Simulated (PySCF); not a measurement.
C3H7O2S (charge -1).
Geometry (GFN2-xTB, Å), atoms numbered from 1 in this order:
```
atom  x, y, z in Å
C1    -1.7203    0.4992    0.1967
C2    -1.0270   -0.8073    0.4971
S3     0.4156   -0.9125   -0.4190
C4     1.7024    0.4472   -0.0919
O5     1.1497   -2.1334   -0.0765
O6     0.1428   -0.7459   -1.8483
H7    -1.2605    1.3998    0.6435
H8    -2.7581    0.4689    0.5430
H9    -1.7240    0.6274   -0.8848
H10   -0.7076   -0.8871    1.5402
H11    2.5377    0.2578   -0.7512
H12    1.2429    1.4023   -0.3134
H13    2.0020    0.3840    0.9468
```

Computed geometry: GFN2-xTB, gas phase.

Masses are those of the commonest isotopes; rigid-rotor values at the optimised geometry. The values belong to one conformer with, in the numbering `[CH3:1][CH-:2][S:3]([CH3:4])(=[O:5])=[O:6]`, C1–C2–S3–C4 60°.

Task: Give the principal moments of inertia and the rotational constants in MHz.

Result: Ia = 119.61, Ib = 203.54, Ic = 216.87 u·Å²; 505379 MHz·u·Å²/I gives A = 4225, B = 2483, C = 2330 MHz.

Task: Classify the top.

Result: An asymmetric top: κ = (2 × 2483 − 4225 − 2330)/(4225 − 2330) = -0.84.

Task: Is it planar, by Δ = Ic − Ia − Ib?

Result: Not planar: Δ = Ic − Ia − Ib = -106.28 u·Å². For a rigid frame Δ = −2 Σ m c², so Σ m c² = 53.14 u·Å² lies off the ab plane: 6.51 from hydrogen and 46.63 from heavier atoms. The atom farthest from that plane is 1.66 Å away.

Task: Give the other two planar moments, Paa and Pbb, and the rms extents of the mass along the axes.

Result: Paa = Σ m a² = (Ib + Ic − Ia)/2 = 150.40 and Pbb = Σ m b² = (Ia + Ic − Ib)/2 = 66.47 u·Å². With the mass M = 107.02 u, the rms extents √(P/M) along a, b and c are 1.19, 0.79, 0.70 Å.

Task: Estimate the classical rotational partition function at 10 K, 200 K and 298.15 K.

Result: Point group C1, symmetry number σ = 1; q = (√π/σ)·√((kT/h)³/(ABC)), k/h = 20836.6 MHz/K: 1080 at 10 K, 96400 at 200 K, 176000 at 298.15 K.

No GFN2-xTB frequencies stand behind this structure, so it isn't proved a minimum. These are rigid-rotor constants of the computed structure; measured ground-state constants (B0) also hold zero-point vibration.

Time and hardware: the PBE0/pcSseg-1 NMR shielding run behind this (13 atoms in its input) took 19 s of wall time on one thread of Intel Xeon Platinum 8488C, with a peak memory of 0.71 GiB. The host was shared with other jobs, which can slow a run.
